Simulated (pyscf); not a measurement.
1,1-elimination: `[AlH2][AsH2]` -> `[AsH3]` + `[AlH]` [singlet]

Gas phase, singlet surface, charge 0. Bonds broken: As1–Al2, Al2–H5. Bonds formed: As1–H5. Structures and frequencies: ωB97X-D3(BJ)/def2-SVP in PySCF. MP2 and CC: frozen core, UHF for open shells. ΔMP2 is the change of the MP2 total energy from the triple- to the quadruple-zeta basis.

Transition state (Å):

```xyz
6

As    -1.3202    -0.5264    -0.5805
Al     0.1901     1.0783     0.4034
H     -0.8631    -1.9595    -0.5074
H     -2.7566    -0.7977    -1.0289
H     -0.4546    -0.3720     1.0887
H     -0.9312     2.2268     0.3391
```

One imaginary mode, 1003i cm⁻¹; descent along it reached the two sides named, in the forms told below.

```tsv
bond	change	reactant side (Å)	saddle	product side
As1–Al2	breaks	2.409	2.413	2.8
Al2–H5	breaks	1.587	1.729	3.7
As1–H5	forms	3.5	1.887	1.511
```

Electronic energies relative to the reactant's lowest minimum found (kcal/mol):

```
level                             barrier  reaction energy  reverse barrier
--------------------------------  -------  ---------------  ---------------
ωB97X-D3(BJ)/def2-TZVP               63.8            +48.0             15.8
PBE/def2-TZVP                        47.4            +40.9              6.5
r²SCAN/def2-TZVP                     52.8            +46.2              6.6
B3LYP-D3(BJ)/def2-TZVP               54.7            +39.9             14.8
PBE0-D3(BJ)/def2-TZVP                54.0            +43.6             10.4
M06-2X/def2-TZVP                     56.3            +39.9             16.4
ωB97M-D3(BJ)/def2-TZVP               59.7            +38.9             20.7
HF/def2-TZVP                         75.7            +36.5             39.2
MP2/def2-QZVPP                       59.3            +45.4             13.9
CCSD/def2-TZVPP                      60.2            +38.3             21.9
CCSD(T)/def2-TZVPP                   56.4            +39.5             16.9
CCSD(T)/def2-TZVPP + ΔMP2(QZVPP)     56.6            +40.8             15.8
```

With CCSD(T)/def2-TZVPP + ΔMP2(QZVPP) energies and thermal terms (ideal gas, 1 atm, RRHO with modes under 100 cm⁻¹ raised to 100, one conformer, R ln 2 for rigid chiral ones), in kcal/mol:

| T (K) | ΔH‡ | ΔG‡ | ΔH | ΔG |
|---|---|---|---|---|
| 298 | 55.2 | 55.2 | +39.9 | +31.5 |
| 600 | 54.8 | 55.4 | +39.2 | +23.3 |
| 900 | 54.3 | 55.9 | +38.3 | +15.6 |
| 1200 | 53.8 | 56.5 | +37.4 | +8.2 |

On the product side the descent ends in an adduct with a Al–As contact, 10.3 kcal/mol under the separated species and 26.1 kcal/mol under the saddle at ωB97X-D3(BJ)/def2-TZVP. What is counted as broken (Al–As) persists as a longer contact in the product adduct; parting that adduct is a step of its own. One saddle was located; it need not be the lowest between these sides. A restricted solution here is unstable towards spin polarisation, so biradical character is likely and single-reference numbers are less safe. The CCSD(T) − MP2 part came from the unnamed code, without density fitting, on the same reference. The frozen core leaves the outer d or s,p core shells of the metals and heavy elements correlated in the MP2 and CC values, and def2-TZVPP describes them poorly, which can shift differences by a few kcal/mol. Elements up to Kr have no core potential and no relativistic terms here.
